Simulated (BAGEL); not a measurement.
**[CF3]− (SMILES F[C-](F)F) at HF/3-21G (density fitting with qzvpp-jkfit)**

What is the energy change on altering one bond length of [CF3]− at HF/3-21G (density fitting with qzvpp-jkfit)? 

Program for the calculation: BAGEL 1.2.2.

### 1 The system as given

[CF3]− has 4 atoms, charge -1, and is taken as a singlet. As SMILES, `F[C-](F)F`. The shape is that of a PBE0-D4/def2-TZVPD optimisation.

Bond lengths: F1–C2 1.420 Å, C2–F3 1.420 Å, C2–F4 1.420 Å. Angles: F1–C2–F3 100.0°, F1–C2–F4 100.0°, F3–C2–F4 100.0°.

### 2 A single-point energy at HF/3-21G (density fitting with qzvpp-jkfit)

input.json reads:

```json
{ "bagel": [

{
  "title": "molecule",
  "basis": "3-21g",
  "df_basis": "qzvpp-jkfit",
  "angstrom": true,
  "geometry": [
    { "atom": "F", "xyz": [      -1.222100,       0.038800,       0.331900 ] },
    { "atom": "C", "xyz": [      -0.066700,      -0.100500,      -0.481500 ] },
    { "atom": "F", "xyz": [       0.670200,      -1.034400,       0.293700 ] },
    { "atom": "F", "xyz": [       0.618700,       1.096100,      -0.144200 ] }
  ]
},

{
  "title": "hf",
  "charge": -1
},

{
  "title": "print",
  "file": "orbitals.molden",
  "orbitals": true
}

]}
```

Launch:

```bash
$ BAGEL_NUM_THREADS=1 BAGEL input.json > input.out
```

Log:

```text
* using 1 threads per process

  ===============================================================
  ===============================================================

  *** Geometry ***

  { "atom" : "F", "xyz" : [     -2.309434,      0.073321,      0.627200 ] },
  { "atom" : "C", "xyz" : [     -0.126045,     -0.189917,     -0.909903 ] },
  { "atom" : "F", "xyz" : [      1.266494,     -1.954733,      0.555013 ] },
  { "atom" : "F", "xyz" : [      1.169174,      2.071329,     -0.272499 ] },

  Number of auxiliary basis functions:      306

  Since a DF basis is specified, we compute 2- and 3-index integrals:
    o Being stored without compression. Storage requirement is 0.003 GB

  Number of basis functions:       36
  Number of electrons      :       33

    * METHOD: MOLECULE                             0.04

  *** RHF ***

  === Nuclear Repulsion ===
   119.4832275984

      * DIIS with orbital gradients will be used.

  === RHF iteration (3-21g) ===
      0       -334.13693157          0.04246908           0.01
      1       -334.26293546          0.02444633           0.01
      2       -334.31275999          0.00214505           0.01
      3       -334.31479261          0.00053396           0.01
      4       -334.31492943          0.00010784           0.01
      5       -334.31493375          0.00001458           0.01
      6       -334.31493381          0.00000424           0.01
      7       -334.31493381          0.00000109           0.01
      8       -334.31493381          0.00000025           0.01
      9       -334.31493381          0.00000004           0.01
     10       -334.31493381          0.00000002           0.01
     11       -334.31493381          0.00000000           0.01
    * SCF iteration converged.

    * Permanent dipole moment:
           (   -0.047503,    -0.071752,    -0.341551) a.u.

    * METHOD: HF                                   0.13

    * METHOD: PRINT                                0.00

  ===============================================================
```

Run time: 0.48 s. Hardware: 1 thread of Intel Xeon 6975P-C (Granite Rapids), shared host.

### 3 The distorted shape, same level

job.json reads:

```json
{ "bagel": [

{
  "title": "molecule",
  "basis": "3-21g",
  "df_basis": "qzvpp-jkfit",
  "angstrom": true,
  "geometry": [
    { "atom": "F", "xyz": [   -1.332641,    0.178892,    0.215614 ] },
    { "atom": "C", "xyz": [   -0.177241,    0.039592,   -0.597786 ] },
    { "atom": "F", "xyz": [    0.670200,   -1.034400,    0.293700 ] },
    { "atom": "F", "xyz": [    0.508159,    1.236192,   -0.260486 ] }
  ]
},
{ "title": "hf", "charge": -1 },
{ "title": "print", "file": "orbitals.molden", "orbitals": true }

]}
```

Launch:

```bash
$ BAGEL_NUM_THREADS=1 BAGEL job.json > job.out
```

Log:

```text
* using 1 threads per process

  ===============================================================
  ===============================================================

  *** Geometry ***

  { "atom" : "F", "xyz" : [     -2.518327,      0.338057,      0.407451 ] },
  { "atom" : "C", "xyz" : [     -0.334937,      0.074818,     -1.129652 ] },
  { "atom" : "F", "xyz" : [      1.266494,     -1.954733,      0.555013 ] },
  { "atom" : "F", "xyz" : [      0.960281,      2.336064,     -0.492247 ] },

  Number of auxiliary basis functions:      306

  Since a DF basis is specified, we compute 2- and 3-index integrals:
    o Being stored without compression. Storage requirement is 0.003 GB

  Number of basis functions:       36
  Number of electrons      :       33

    * METHOD: MOLECULE                             0.04

  *** RHF ***

  === Nuclear Repulsion ===
   114.0461927787

      * DIIS with orbital gradients will be used.

  === RHF iteration (3-21g) ===
      0       -334.08908045          0.04571376           0.01
      1       -334.23035636          0.02852656           0.01
      2       -334.30026180          0.00246702           0.01
      3       -334.30299959          0.00088445           0.01
      4       -334.30333712          0.00027018           0.01
      5       -334.30335777          0.00008010           0.01
      6       -334.30335957          0.00002532           0.01
      7       -334.30335983          0.00000903           0.01
      8       -334.30335986          0.00000350           0.01
      9       -334.30335986          0.00000105           0.01
     10       -334.30335986          0.00000030           0.01
     11       -334.30335986          0.00000011           0.01
     12       -334.30335986          0.00000004           0.01
     13       -334.30335986          0.00000002           0.01
     14       -334.30335986          0.00000001           0.01
    * SCF iteration converged.

    * Permanent dipole moment:
           (    0.183110,    -0.394965,    -0.167731) a.u.

    * METHOD: HF                                   0.12

    * METHOD: PRINT                                0.00

  ===============================================================
```

Wall time 0.44 s (1 thread of Intel Xeon 6975P-C (Granite Rapids), shared host).

### 4 Results

Level: HF/3-21G (density fitting with qzvpp-jkfit).

```
                                                              quantity          value
                                             first shape: total energy  -334.31493 Eh
                                              first shape: HOMO energy       -2.55 eV
                                              first shape: LUMO energy       17.29 eV
    first shape: HOMO–LUMO gap (to an unbound level, set by the basis)       19.84 eV
                                         distorted shape: total energy  -334.30336 Eh
                                          distorted shape: HOMO energy       -3.29 eV
                                          distorted shape: LUMO energy       14.67 eV
distorted shape: HOMO–LUMO gap (to an unbound level, set by the basis)       17.97 eV
     energy change with the C2–F3 bond stretched from 1.420 to 1.633 Å       0.315 eV
```

In words: With the C2–F3 bond stretched from 1.420 to 1.633 Å the energy rises by 0.31 eV (7.3 kcal/mol). The first shape isn't relaxed at this level, so the change isn't measured from a minimum.
